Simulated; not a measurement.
`NCCCF` + NH₃ → `NCN` + `CCF`  (substitution at a C–C bond)

Computed with an electronic-structure code on PBE0-D4/def2-TZVP structures; ΔE is electronic, products minus reactants. CCSD(T)/CBS is the MP2 limit (def2-TZVPP, def2-QZVPP) plus CCSD(T) − MP2 in def2-TZVPP, frozen cores. This one scheme is used for every species. Functionals use def2-TZVPP. B3LYP here is the variant with VWN-RPA as its local correlation; programs differ in this. One conformer a species, not always the lowest.

`NCCCF`:

Z-matrix (Å, degrees):
```
C
C 1 1.518
N 1 1.453 2 110.3
H 1 1.103 2 109.1 3 125.6
H 1 1.095 2 109.3 3 -118.3
C 2 1.507 1 112.0 3 177.7
H 2 1.096 1 109.8 3 -61.5
H 2 1.093 1 109.3 3 55.8
H 3 1.013 1 110.3 2 63.4
H 3 1.012 1 110.8 2 -178.4
F 6 1.384 2 110.3 1 178.5
H 6 1.095 2 111.5 1 59.2
H 6 1.095 2 111.3 1 -62.2
```

NH₃:

```xyz
4

N     0.178   -0.057    0.211
H     0.469   -0.495   -0.654
H    -0.760   -0.385    0.409
H     0.113    0.937    0.034
```

`NCN`:

Z-matrix (Å, degrees):
```
C
N 1 1.459
N 1 1.440 2 113.7
H 1 1.094 2 106.9 3 -119.6
H 1 1.099 2 113.6 3 122.8
H 2 1.013 1 110.9 3 166.8
H 2 1.014 1 110.8 3 -74.4
H 3 1.012 1 110.9 2 70.0
H 3 1.014 1 109.4 2 -47.9
```

`CCF`:

```xyz
8

C     0.679    0.182    0.314
C    -0.644   -0.113   -0.338
F    -1.147   -1.317    0.129
H     1.072    1.132   -0.056
H     1.404   -0.601    0.088
H     0.569    0.254    1.398
H    -0.547   -0.197   -1.424
H    -1.385    0.660   -0.111
```

**Question.** Is it downhill or uphill in electronic energy at CCSD(T)/CBS, and by how much? (An estimate is asked.)

**Answer.** Computed: Uphill: ΔE = +21.3 kJ/mol.

**Question.** What do these levels give: B3LYP-D4, CAM-B3LYP, LC-ωPBE, HF/def2-SVP, HF/def2-TZVPP, HF/CBS(def2)? (An estimate is asked.)

**Answer.** Computed: B3LYP-D4 13.8, CAM-B3LYP 11.8, LC-ωPBE 15.1, HF/def2-SVP 3.3, HF/def2-TZVPP 11.1, HF/CBS(def2) 11.4 kJ/mol.

**Question.** What do rigid-rotor, harmonic-oscillator terms from PBE0-D4/def2-TZVP frequencies (298.15 K, 1 bar) make of the CCSD(T)/CBS value? (Best estimate.)

**Answer.** Computed: ΔZPE = +3.4 kJ/mol, ΔH = +21.9 kJ/mol, ΔS = 13 J/(mol·K), ΔG = +17.9 kJ/mol.

Largest T1 diagnostic among the species: 0.010.

The D4 term adds +3.7 kJ/mol with B3LYP and +2.3 kJ/mol with PBE0; it sums over pairs of atoms, weighted by their polarisabilities, and B3LYP, whose exchange is more repulsive, gets the larger term. In def2-TZVPP, CCSD(T) changes the Hartree–Fock value by +8.6 kJ/mol (the triples alone add +0.6 kJ/mol) and MP2 changes it by +10.8 kJ/mol. From BLYP to BHLYP (50 % exact exchange), in def2-TZVPP and without D4, ΔE moves by +4.8 kJ/mol.

Wall times of runs on species here (4 to 13 atoms): CCSD(T)/def2-SVP single point (4 runs), 0.51 to 3.3 s each; PBE0-D4/def2-TZVPP single point (4 runs), 0.46 to 1.9 s each; B3LYP-D4/def2-TZVPP single point (4 runs), 0.83 to 2.6 s each; PBE0-D4/def2-TZVP relaxation (4 runs), 2.4 to 14 s each; MP2/def2-QZVPP single point (3 runs), 10 to 16 s each; PBE0-D4/def2-TZVP vibrational analysis (4 runs), 7.5 to 90 s each. They ran on 2 to 4 threads of various AMD EPYC, Arm Neoverse and Intel Xeon processors (where recorded). Some hosts were shared, and the program was a development build.
